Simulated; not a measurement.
## Work function of the (110) face (one termination) of rock-salt TiC at several levels of theory

No measured value is used here.

| level (code) | value (eV) |
|---|---|
| PBE | 3.91 |
| PBEsol | 3.96 |
| r²SCAN | 3.87 |

Computed faces are unreconstructed. Each level is taken at its own relaxed cell. The program's density-functional and Hartree–Fock values are scalar-relativistic unless marked +SOC, with PAW data made under PBE.

The program is a quantum-chemistry and plane-wave code.
